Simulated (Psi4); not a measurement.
# AlNH3Cl (SMILES [NH2][AlH][Cl]) at wB97M-V/6-311+G(d,p)

Aim: the energy change on altering one bond length of AlNH3Cl at wB97M-V/6-311+G**, from 2 runs. 

The calculation is run with Psi4 1.11.

2 further runs of the same task are left out: 1 that didn't finish, 1 set aside as unsound or not needed.

## Step 1: The structure to begin with

The species is AlNH3Cl (6 atoms), meant as a singlet with charge 0. As SMILES, `[NH2][AlH][Cl]`. Geometry: relaxed at PBE0-D4/def2-TZVP.

Bond lengths: N1–Al2 1.756 Å, Al2–Cl3 2.098 Å, N1–H4 1.007 Å, N1–H5 1.007 Å, Al2–H6 1.570 Å. Angles: N1–Al2–Cl3 117.5°, N1–Al2–H6 121.9°, Cl3–Al2–H6 120.6°, Al2–N1–H4 124.3°, Al2–N1–H5 125.0°, H4–N1–H5 110.7°.

## Step 2: The energy at wB97M-V/6-311+G(d,p)

job.json

```json
{
  "schema_name": "qcschema_input",
  "schema_version": 1,
  "molecule": {
    "schema_name": "qcschema_molecule",
    "schema_version": 2,
    "symbols": ["N", "Al", "Cl", "H", "H", "H"],
    "geometry": [-1.19260616, 0.47413228, -1.35833514, 0.9025332, -0.13946179, 1.14063869, 2.67112788, -3.68780053, 1.22000719, -2.14351634, 2.10704463, -1.58510227, -1.61118049, -0.74663079, -2.75692144, 1.45319939, 1.87158475, 3.25221866],
    "molecular_charge": 0,
    "molecular_multiplicity": 1,
    "fix_symmetry": "c1"
  },
  "driver": "energy",
  "model": {
    "method": "wb97m-v",
    "basis": "6-311+G**"
  },
  "keywords": {
    "puream": true,
    "e_convergence": 1e-09,
    "d_convergence": 1e-08,
    "scf_type": "pk",
    "dft_radial_points": 99,
    "dft_spherical_points": 590
  }
}
```

Launch:

```sh
$ psi4 --qcschema job.json -n 1 --memory 1600MB
```

stdout:

```text
[...]
  Running in c1 symmetry.
[...]
  Nuclear repulsion =  128.961912902603245
[...]
  Multiplicity = 1
[...]
  Nalpha       = 20
  Nbeta        = 20
[...]
    Number of basis functions: 100
[...]
   @RKS iter   1:  -759.02245658631659   -5.11943e-01   7.76872e-03 DIIS/ADIIS
[...]
   @RKS iter  11:  -759.26262316527595   -1.59162e-11   6.95871e-09 DIIS
[...]
    Orbital Energies [Eh]
    ---------------------
    Doubly Occupied:
       1A   -101.863622     2A    -56.320420     3A    -14.486311
       4A     -9.629301     5A     -7.331951     6A     -7.328525
       7A     -7.327961     8A     -4.307326     9A     -2.824339
      10A     -2.820508    11A     -2.817833    12A     -0.964659
      13A     -0.927710    14A     -0.596967    15A     -0.565245
      16A     -0.483483    17A     -0.441984    18A     -0.431483
      19A     -0.410947    20A     -0.378216
[...]
  @RKS Final Energy:  -759.26262316527595
   => Energetics <=
    Nuclear Repulsion Energy =            128.9619129026032454
    One-Electron Energy =               -1305.8788707050471203
    Two-Electron Energy =                 459.1808814299880055
    DFT Exchange-Correlation Energy =     -41.6923571812938007
    Empirical Dispersion Energy =           0.0000000000000000
    VV10 Nonlocal Energy =                  0.1658103884738510
    Total Energy =                       -759.2626231652759543
[...]
 Multipole Moments:
 ------------------------------------------------------------------------------------
     Multipole            Electronic (a.u.)      Nuclear  (a.u.)        Total (a.u.)
 ------------------------------------------------------------------------------------
 L = 1.  Multiply by 2.5417464519 to convert [e a0] to [Debye]
 Dipole X            :          2.9524877           -3.5163349           -0.5638471
 Dipole Y            :         -3.6159172            4.2530646            0.6371474
 Dipole Z            :          1.6787203           -2.0346911           -0.3559707
 Magnitude           :                                                    0.9222774
[...]
```

The result, in JSON:

```text
{
 "driver": "energy",
 "model": {
  "method": "wb97m-v",
  "basis": "6-311+G**"
 },
 "success": true,
 "return_result": -759.262623165276,
 "properties": {
  "calcinfo_nbasis": 100,
  "calcinfo_nmo": 100,
  "calcinfo_nalpha": 20,
  "calcinfo_nbeta": 20,
  "calcinfo_natom": 6,
  "nuclear_repulsion_energy": 128.96191290260325,
  "return_energy": -759.262623165276,
  "scf_one_electron_energy": -1305.8788707050471,
  "scf_two_electron_energy": 459.180881429988,
  "scf_vv10_energy": 0.16581038847385096,
  "scf_xc_energy": -41.6923571812938,
  "scf_dipole_moment": [-0.563847136100494, 0.6371474454493748, -0.35597072703515664],
  "scf_total_energy": -759.262623165276,
  "scf_iterations": 11
 }
}
```

Wall time 4 min (1 thread of Intel Xeon at 2.50GHz (Skylake/Cascade Lake), shared host); peak memory 0.89 GiB.

## Step 3: The distorted shape, same level

job.inp

```
memory 1600 mb

molecule geom {
  N
  Al 1 r2
  Cl 2 r3 1 a3
  H 1 r4 2 a4 3 d4
  H 1 r5 4 a5 2 d5
  H 2 r6 1 a6 4 d6

  r2 = 1.755958
  r3 = 2.098435
  a3 = 117.52503
  r4 = 1.007114
  a4 = 124.3232
  d4 = 179.99861
  r5 = 1.5106
  a5 = 110.66635
  d5 = 179.98815
  r6 = 1.570356
  a6 = 121.85159
  d6 = -0.00771
  symmetry c1
  no_reorient
  no_com
}

set {
  basis 6-311+G**
  puream true
  e_convergence 1e-09
  d_convergence 1e-08
  scf_type pk
  dft_radial_points 99
  dft_spherical_points 590
}

e_tot, wfn = energy('wb97m-v', return_wfn=True)
print_variables()
```

Launch:

```sh
$ psi4 -n 1 job.inp job.out
```

job.out:

```text
[...]
  Running in c1 symmetry.
[...]
  Nuclear repulsion =  127.116092794224542
[...]
  Multiplicity = 1
[...]
  Nalpha       = 20
  Nbeta        = 20
[...]
    Number of basis functions: 100
[...]
   @RKS iter   1:  -758.88309224835780   -5.80283e-01   8.07984e-03 DIIS/ADIIS
[...]
   @RKS iter  11:  -759.17468669702055   -2.48974e-11   9.06437e-09 DIIS
[...]
    Orbital Energies [Eh]
    ---------------------
    Doubly Occupied:
       1A   -101.861929     2A    -56.321383     3A    -14.514755
       4A     -9.627612     5A     -7.330270     6A     -7.326836
       7A     -7.326267     8A     -4.308021     9A     -2.824913
      10A     -2.821336    11A     -2.818573    12A     -0.932430
      13A     -0.920175    14A     -0.570118    15A     -0.516421
      16A     -0.471661    17A     -0.436617    18A     -0.429677
      19A     -0.409889    20A     -0.372579
[...]
  @RKS Final Energy:  -759.17468669702055
   => Energetics <=
    Nuclear Repulsion Energy =            127.1160927942245422
    One-Electron Energy =               -1302.3121814505423117
    Two-Electron Energy =                 457.4346447837298797
    DFT Exchange-Correlation Energy =     -41.5787797821129956
    Empirical Dispersion Energy =           0.0000000000000000
    VV10 Nonlocal Energy =                  0.1655369576802798
    Total Energy =                       -759.1746866970204337
[...]
 Multipole Moments:
 ------------------------------------------------------------------------------------
     Multipole            Electronic (a.u.)      Nuclear  (a.u.)        Total (a.u.)
 ------------------------------------------------------------------------------------
 L = 1.  Multiply by 2.5417464519 to convert [e a0] to [Debye]
 Dipole X            :         -0.0000780           -0.0001252           -0.0002033
 Dipole Y            :         -2.8719475            3.3588993            0.4869518
 Dipole Z            :          4.0210227           -4.8062281           -0.7852054
 Magnitude           :                                                    0.9239425
[...]
```

It took 3.9 min on 1 thread of Intel Xeon at 2.50GHz (Skylake/Cascade Lake), shared host; peak memory 0.89 GiB.

## Step 4: Outcome

Level: wB97M-V/6-311+G**.

| quantity | value |
| --- | --- |
| first shape: total energy | -759.26262 Eh |
| first shape: dipole moment | 2.34 D |
| first shape: HOMO energy | -10.29 eV |
| first shape: LUMO energy | 0.51 eV |
| first shape: HOMO–LUMO gap | 10.80 eV |
| distorted shape: total energy | -759.17469 Eh |
| distorted shape: dipole moment | 2.35 D |
| distorted shape: HOMO energy | -10.14 eV |
| distorted shape: LUMO energy | -0.04 eV |
| distorted shape: HOMO–LUMO gap | 10.10 eV |
| energy change with the N1–H5 bond stretched from 1.007 to 1.511 Å | 2.393 eV |

**Reading.** With the N1–H5 bond stretched from 1.007 to 1.511 Å the energy rises by 2.39 eV (231 kJ/mol). The first shape isn't relaxed at this level, so the change isn't measured from a minimum.
